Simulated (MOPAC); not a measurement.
# N2H3 (hydrazinyl radical) at PM7

What is the vertical ionisation energy of N2H3 (hydrazinyl radical) at PM7? 

The results are computed with MOPAC 23.2.5.

4 further runs of the same task are left out: 4 set aside as unsound or not needed.

**1. The system as given**

N2H3 has 5 atoms, charge 0, and is taken as a doublet. As SMILES, `[NH]N`. Geometry: optimised at PM7. This is one conformer, not always the lowest.

Bond lengths: N1–N2 1.320 Å, N1–H3 1.015 Å, N2–H4 1.006 Å, N2–H5 1.001 Å. Angles: N1–N2–H4 113.8°, N1–N2–H5 123.4°, N2–N1–H3 113.8°, H4–N2–H5 117.3°.

**2. The harmonic vibrations at PM7**

Contents of input.mop:

```
FORCE UHF DOUBLET THERMO(200,600,200) PM7 AUX(PRECISION=9) THREADS=1
job H3N2

N -0.178869 1 -0.796850 1 0.440991 1
N -0.141211 1 0.268759 1 -0.336387 1
H 0.716112 1 -1.030323 1 0.858900 1
H -1.047209 1 0.576612 1 -0.646084 1
H 0.588344 1 0.953141 1 -0.299245 1
```

The run is started by

```sh
$ mopac input.mop
```

input.out, cut to the lines that bear on the results:

```text
MOPAC v23.2.5
PM7 CALCULATION RESULTS
[...]
           Empirical Formula: H3 N2  =     5 atoms
      MOLECULAR POINT GROUP   :   C1
[...]
 DIPOLE           X         Y         Z       TOTAL
 POINT-CHG.     2.023     0.685    -0.520     2.198
 HYBRID         0.476     0.921    -0.456     1.132
 SUM            2.499     1.605    -0.976     3.127
          GRADIENT NORM =   0.04877
[...]
          ZERO POINT ENERGY      22.245 KCAL/MOL
[...]
 FREQUENCY           496.68         N 2 -- H 5         +47.2% ( 76.1%)      0.3%
[...]
 FREQUENCY           745.48         N 1 -- H 3         +60.4% ( 61.8%)      0.0%
[...]
 FREQUENCY          1671.85         N 2 -- H 4         +50.4% ( 67.8%)      0.2%
[...]
 FREQUENCY          2748.37         N 1 -- H 3         +63.6% ( 80.9%)     99.3%
[...]
 FREQUENCY          2775.78         N 2 -- H 5         +74.1% ( 85.8%)     99.7%
[...]
 FREQUENCY          2802.66         N 2 -- H 4         +85.4% ( 92.5%)     99.5%
[...]
   TEMP. (K)   PARTITION FUNCTION   H.O.F.    ENTHALPY  HEAT CAPACITY ENTROPY
                                   KCAL/MOL   CAL/MOLE    CAL/K/MOL  CAL/K/MOL
 298.00  VIB.     0.1136D+01                   219.6350     2.3812     0.9910
         ROT.     0.1987D+04                   888.2803     2.9808    18.0721
         INT.     0.2258D+04                  1107.9153     5.3620    19.0632
         TRA.     0.1672D+27                  1480.4672     4.9680    36.2282
         TOT.                       36.339    2588.3825    10.3300    55.2914
 200.00  VIB.     0.1034D+01                    51.9104     1.0627     0.3260
         ROT.     0.1092D+04                   596.1613     2.9808    16.8835
[...]
           FORCE CONSTANT IN CARTESIAN COORDINATES (Millidynes/A)
    ATOM   CHEMICAL       X               Y               Z
   NUMBER   SYMBOL  FORCE CONSTANT  FORCE CONSTANT  FORCE CONSTANT
      1       N       11.692928        5.415074        0.351950
      2       N       12.757898        7.757006        0.666817
      3       H        1.875807        3.478600        0.189651
      4       H        1.891669        3.625962        0.221924
      5       H        2.209489        3.009434        0.337110
[...]
 * JOB ENDED NORMALLY *
[...]
```

Wall time 0.08 s (1 thread of Arm Neoverse N1, shared host).

**3. The singlet cation: a single-point energy at PM7**

Contents of calc.mop:

```
pm7 1scf charge=1 disp threads=1 aux(precision=6)
H3N2

N -0.178869 1 -0.796850 1 0.440991 1
N -0.141211 1 0.268759 1 -0.336387 1
H 0.716112 1 -1.030323 1 0.858900 1
H -1.047209 1 0.576612 1 -0.646084 1
H 0.588344 1 0.953141 1 -0.299245 1
```

The run is started by

```sh
$ mopac calc.mop
```

calc.out, cut to the lines that bear on the results:

```text
MOPAC v23.2.5
PM7 CALCULATION RESULTS
[...]
           Empirical Formula: H3 N2  =     5 atoms
      MOLECULAR POINT GROUP   :   C1
[...]
     SCF FIELD WAS ACHIEVED
[...]
                              SUM =        236.57946 KCAL/MOL = FINAL HEAT OF FORMATION
          TOTAL ENERGY            =       -402.88862 EV
          ELECTRONIC ENERGY       =       -890.46771 EV
          CORE-CORE REPULSION     =        487.57910 EV
          COSMO AREA              =         62.96 SQUARE ANGSTROMS
          COSMO VOLUME            =         43.77 CUBIC ANGSTROMS
          IONIZATION POTENTIAL    =         19.131564 EV
          HOMO LUMO ENERGIES (EV) =        -19.132 -8.551
          NO. OF FILLED LEVELS    =          6
          MOLECULAR WEIGHT        =         31.0371         POINT GROUP:  C1
[...]
                             CARTESIAN COORDINATES
   1    N       -0.178869000    -0.796850000     0.440991000
   2    N       -0.141211000     0.268759000    -0.336387000
   3    H        0.716112000    -1.030323000     0.858900000
   4    H       -1.047209000     0.576612000    -0.646084000
   5    H        0.588344000     0.953141000    -0.299245000
           Empirical Formula: H3 N2  =     5 atoms
      MOLECULAR POINT GROUP   :   C1
[...]
              NET ATOMIC CHARGES AND DIPOLE CONTRIBUTIONS
  ATOM NO.   TYPE          CHARGE      No. of ELECS.   s-Pop       p-Pop
    1          N           0.038900        4.9611     1.78293     3.17817
    2          N           0.014641        4.9854     1.50872     3.47664
    3          H           0.287663        0.7123     0.71234
    4          H           0.347592        0.6524     0.65241
    5          H           0.311203        0.6888     0.68880
 DIPOLE           X         Y         Z       TOTAL
 POINT-CHG.     0.731     1.901    -0.494     2.095
 HYBRID         0.869     0.591     0.081     1.054
 SUM            1.600     2.491    -0.412     2.989
[...]
 * JOB ENDED NORMALLY *
[...]
```

Run time: 0.04 s. Hardware: 1 thread of Arm Neoverse N1, shared host.

**4. What came out**

At PM7:

| quantity | value |
| --- | --- |
| run 2, PM7: heat of formation | 36.3 kcal/mol |
| run 2, PM7: lowest harmonic wavenumber | 497 cm⁻¹ |
| run 2, PM7: highest harmonic wavenumber | 2803 cm⁻¹ |
| run 2, PM7: zero-point energy | 93.1 kJ/mol |
| singlet cation: total energy | -14.80588 Eh |
| singlet cation: HOMO energy | -19.13 eV |
| singlet cation: LUMO energy | -8.55 eV |
| singlet cation: HOMO–LUMO gap | 10.58 eV |
| singlet cation: dispersion energy | -0.10 kJ/mol |
| singlet cation: heat of formation | 236.6 kcal/mol |
| vertical ionisation energy (to the singlet cation) | 8.683 eV |

The vertical ionisation energy comes to 8.68 eV (200 kcal/mol). Only the singlet of the ionised species was computed; a triplet could lie lower. All 9 modes (run 2, PM7) are real, so the shape is a minimum at this level.
